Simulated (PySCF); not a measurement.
Isomers of C4H11N. The calculation used PBE0-D3(BJ)/def2-SVP geometry optimisation, gas phase in PySCF. One conformer each; no zero-point energy, no entropy. No frequencies were run at this level. Point groups hold within 0.08 Å.

**Question.** Rank from lowest to highest electronic energy at this level (kcal/mol).
A. `[CH3:1][CH2:2][N:3]([CH3:4])[CH3:5]` with C1–C2–N3–C4 -64°
B. `[CH3:1][CH2:2][C@@H:3]([CH3:4])[NH2:5]` with C1–C2–C3–C4 62°, C2–C3–N5–H 178° and 61°

**Answer.** B (0.0), A (10.9).

As drawn, the lower has an N–H bond, which the higher lacks.

```json
{"SMILES": "CC[C@@H](C)N", "E (Eh)": "-213.39561", "E rel (kcal/mol)": "0.0", "dipole (D)": "1.23", "point group": "C1", "A, B, C (MHz)": "7621, 3455, 2625"}
{"SMILES": "CCN(C)C", "E (Eh)": "-213.37817", "E rel (kcal/mol)": "10.9", "dipole (D)": "0.40", "point group": "C1", "A, B, C (MHz)": "8091, 3640, 2774"}
```

**Question.** How do the relative energies change in single points at PBE0/pcSseg-1 (no added dispersion term) on the same geometries?

**Answer.** 
```json
{"SMILES": "CC[C@@H](C)N", "PBE0-D3(BJ)/def2-SVP (kcal/mol)": "0.0", "PBE0/pcSseg-1 (kcal/mol)": "0.0", "shift": "0.0"}
{"SMILES": "CCN(C)C", "PBE0-D3(BJ)/def2-SVP (kcal/mol)": "10.9", "PBE0/pcSseg-1 (kcal/mol)": "11.3", "shift": "+0.4"}
```

Each column counts from its own lowest isomer. The order is unchanged; the largest shift is 0.4 kcal/mol.

Wall time of the runs with 16 atoms in the input: PBE0/pcSseg-1 NMR shielding (2 runs), 12 to 17 s each; PBE0-D3(BJ)/def2-SVP geometry optimisation (2 runs), 44 to 56 s each. They ran on one thread (processor not recorded). Each time covers all that its run computed.
